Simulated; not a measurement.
The gradient vanishes at this geometry of NH3 (point group D3h).

```xyz
4

N      0.0000     0.0000     0.0000
H      1.0041     0.0000     0.0000
H     -0.5021     0.8696     0.0000
H     -0.5021    -0.8696     0.0000
```
Charge 0, spin multiplicity 1.

Task: Minimum or saddle, according to PBE/def2-TZVP, restricted?

Result: First-order saddle, 796i cm⁻¹. Vibrational wavenumbers (cm⁻¹): 796i, 1526, 1526, 3554, 3752, 3752. The lowest imaginary mode moves mainly H2, H3, H4. Stepping along it and relaxing lowers the energy by 4.97 kcal/mol: the bonds are kept, in a shape that is pyramidal, angles summing to 319° (that point against this one: sorted bond angles differing by up to 14°), and the point group is then C3v (minimum).
